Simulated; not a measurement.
Job for the program: R-r2SCAN/def2-TZVPPD on NH3 (SMILES N). Files ending in .json are basis or fitting sets from the Basis Set Exchange.

Input:
```yaml
crystal:
  periodic: [false, false, false]
  atoms:
    - {symbol: N, position_ang: [-0.58821577, -0.05762035, 2.67070749]}
    - {symbol: H, position_ang: [-1.51064130, 0.11836250, 3.05304035]}
    - {symbol: H, position_ang: [-0.47617791, -1.06029831, 2.57023675]}
    - {symbol: H, position_ang: [0.09744372, 0.24862164, 3.35186785]}
basis:
  gaussian:
    orbitals: def2-TZVPPD.json
hamiltonian:
  xc: {name: r2SCAN}
scf: {lower_state_search: off}
```

**Question.** Predict the final total energy.

**Answer.** -56.5498 hartree.
